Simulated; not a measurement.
in.yaml

```yaml
crystal:
  periodic: [false, false, false]
  atoms:
    - {symbol: N, position_ang: [0.000000, 0.000000, 1.427973]}
    - {symbol: C, position_ang: [0.000000, 0.000000, -0.032674]}
    - {symbol: H, position_ang: [0.000000, 0.000000, -1.395299]}
basis:
  gaussian: {orbitals: 6-31G}
magnetization: {spin_polarized: true, initial_magnetization: 0}
correlation: {method: bccd, electrons: valence, diis_vectors: 4}
accuracy: high
```

```sh
$ dft run in.yaml --threads 1 --pin off --events-out ev --progress --plain --max-ram 2393MiB
```

Roughly how long does this take on 1 thread of Arm Neoverse V1, shared host, and how much host memory?

1.4 s wall and 0.08 GiB.

```
467 factors; integrals over basis functions are off by at most 3.5e-9 eV
mean field evaluation 1: about -2517.3030 eV, gradient 2.6e1 eV
mean field evaluation 2: about -2517.3073 eV, gradient 2.6e1 eV
mean field evaluation 4: about -2520.8613 eV, gradient 1.7e0 eV
mean field evaluation 8: about -2520.9076 eV, gradient 2.6e-2 eV
mean field evaluation 16: about -2520.9074 eV, gradient 4.5e-5 eV
mean field evaluation 32: about -2522.6006 eV, gradient 2.8e0 eV
mean field evaluation 64: about -2517.3030 eV, gradient 2.6e1 eV
mean field evaluation 96: about -2522.8656 eV, gradient 3.6e-2 eV
mean field evaluation 128: about -2521.3995 eV, gradient 4.9e-1 eV
mean field evaluation 160: about -2518.4460 eV, gradient 6.5e-1 eV
...
cycle  41  -5.62184329 eV  change   -4.9e-9 eV  update   1.9e-9
cycle  42  -5.62184330 eV  change   -7.7e-9 eV  update   1.2e-9
cycle  43  -5.62184330 eV  change   -1.0e-9 eV  update  8.3e-10
cycle  44  -5.62184330 eV  change   -1.3e-9 eV  update  7.1e-10
cycle  45  -5.62184330 eV  change  -7.1e-11 eV  update  6.4e-10
cycle  46  -5.62184330 eV  change    1.2e-9 eV  update  5.3e-10
cycle  47  -5.62184330 eV  change   7.6e-10 eV  update  4.0e-10
cycle  48  -5.62184330 eV  change   8.7e-10 eV  update  2.8e-10
cycle  49  -5.62184330 eV  change   1.2e-10 eV  update  1.5e-10
cycle  50  -5.62184330 eV  change  -6.1e-12 eV  update  7.7e-11
WARN: the results are in doubt because among natural orbitals full CI differs from the method by -0.215 eV
Total energy: -2528.48746355 eV, -92.9202004152 hartree
In doubt: among natural orbitals full CI differs from the method by -0.215 eV
```
